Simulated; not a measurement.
Species: C4H10O2, charge 0, multiplicity 1. 
Geometry from a B3LYP-D3(BJ)/def2-TZVP optimisation:
```xyz
16

C      0.1307    -1.8674    -0.1538
C     -0.2303    -0.4065     0.0098
O      0.8784     0.3645     0.4531
C      1.0594     0.3800     1.8524
O     -0.6328     0.0754    -1.2312
C     -1.1423     1.3992    -1.2040
H      0.4817    -2.2838     0.7907
H     -0.7384    -2.4366    -0.4836
H      0.9216    -1.9588    -0.8981
H     -1.0462    -0.2784     0.7445
H      1.3344    -0.6056     2.2461
H      0.1537     0.7211     2.3700
H      1.8701     1.0758     2.0615
H     -1.9849     1.4787    -0.5057
H     -1.4909     1.6214    -2.2106
H     -0.3711     2.1161    -0.9162
```


Property: enthalpy of formation at 298 K (from the atomisation energy, B3LYP-D3(BJ)/def2-TZVP harmonic zero-point and thermal terms from the program, and the atoms' enthalpies of formation in the G2/97 table; no spin-orbit terms, and no core term in the frozen-core levels), in kcal/mol. Valence correlation only, unless marked. Open shells are spin-unrestricted. No spin-orbit coupling. Non-relativistic. The coupled-cluster limit lacks core correlation, which all-electron functionals hold. CBS marks a two-point X^-3 extrapolation of the correlation energy; Hartree-Fock from the larger set.

Measured: -93.1 kcal/mol (CRC Handbook, as tabulated in the package chemicals); it holds spin-orbit and relativistic effects, and any other conformers, which these rows lack, and core correlation, which the frozen-core levels lack. This is an older compilation, not checked against later work.

```csv
level,program,enthalpy of formation at 298 K (kcal/mol),error against measurement
HF/6-31G,unnamed code,393.5,486.6
HF/cc-pVDZ,unnamed code,334.0,427.1
r2SCAN-D3(BJ)/def2-TZVPD,unnamed code + dftd3,-92.8,0.3
PBE0/def2-SVP,unnamed code,-104.8,-11.7
r2SCAN0/def2-TZVPD,unnamed code,-68.5,24.6
CAM-B3LYP/def2-TZVPD,unnamed code,-93.0,0.1
LC-wPBE-D4/def2-TZVPD,unnamed code + dftd4,-94.5,-1.4
wB97X/def2-TZVPD,unnamed code,-87.5,5.6
B2PLYP-D4/def2-TZVPD,unnamed code + dftd4,-75.6,17.5
B2PLYP/def2-TZVPD,unnamed code,-71.0,22.1
"RI-MP2/CBS(aug-cc-pVTZ,aug-cc-pVQZ)",unnamed code,-112.6,-19.5
SCS-MP2/6-31G,unnamed code,133.6,226.7
CCSD(T)/aug-cc-pVTZ,unnamed code,-64.0,29.1
CCSD(T)/cc-pwCVTZ,unnamed code,-57.2,35.9
"CCSD(T)/CBS(cc-pVTZ,cc-pVQZ)",unnamed code,-90.2,2.9
```
